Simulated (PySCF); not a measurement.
**Electric field gradients and quadrupole coupling constants**

Species: C₄H₇N.
Geometry (PBE0-D3(BJ)/def2-SVP, Å), atoms numbered from 1 in this order:
```
atom  x, y, z in Å
C1     2.1724   -1.0008   -0.5512
C2     1.4240   -0.1730   -0.0791
C3     0.4918    0.8015    0.4758
C4    -0.9545    0.5454    0.0513
N5    -1.4167   -0.7202    0.5754
H6     2.8452   -1.7279   -0.9666
H7     0.5481    0.7670    1.5767
H8     0.7983    1.8138    0.1641
H9    -1.5779    1.3530    0.4700
H10   -1.0116    0.6424   -1.0540
H11   -2.3674   -0.9097    0.2677
H12   -0.8363   -1.4742    0.2093
```

Field gradients from the PBE0/pcSseg-1 density (PySCF, non-relativistic), principal values in atomic units, ordered |Vxx| ≤ |Vyy| ≤ |Vzz|:

```tsv
atom	Vxx	Vyy	Vzz
N5	0.4876	0.6557	-1.1432
```

**Question.** Find the asymmetry η = (Vxx − Vyy)/Vzz and the couplings χ = eQV/h (234.96 MHz × Q in barn × V in au), with Q(14N) = 0.02044 b.

**Answer.** 
```
atom             environment  nucleus     η  χzz (MHz)  χxx (MHz)  χyy (MHz)
  N5  primary amine nitrogen      14N  0.15      -5.49       2.34       3.15
```

**Question.** What is Vzz at N5 in SI units (1 au = 9.71736 × 10²¹ V/m²)?

**Answer.** -1.1432 au = -11.109 × 10²¹ V/m².

**Question.** What couplings would deuterons (Q(2H) = 0.00286 b) have in place of the hydrogens, at this geometry?

**Answer.** 
| atom | bonded to | bond length (Å) | Vzz (au) | η | χzz (kHz) |
| --- | --- | --- | --- | --- | --- |
| H6 | C1 | 1.074 | 0.3443 | 0.01 | 231 |
| H7 | C3 | 1.103 | 0.2819 | 0.04 | 189 |
| H8 | C3 | 1.103 | 0.2843 | 0.03 | 191 |
| H9 | C4 | 1.103 | 0.2806 | 0.05 | 189 |
| H10 | C4 | 1.111 | 0.2665 | 0.04 | 179 |
| H11 | N5 | 1.017 | 0.3936 | 0.16 | 265 |
| H12 | N5 | 1.020 | 0.3801 | 0.18 | 255 |

Geometry: PBE0-D3(BJ)/def2-SVP, one conformer, isolated molecule. With a basis this small, the couplings can be 20 % off.

Cost: the PBE0/pcSseg-1 NMR shielding run behind this (12 atoms in its input) took 8.9 s of wall time on one thread of Intel Xeon Platinum 8488C, with a peak memory of 0.54 GiB. The host was shared with other jobs.
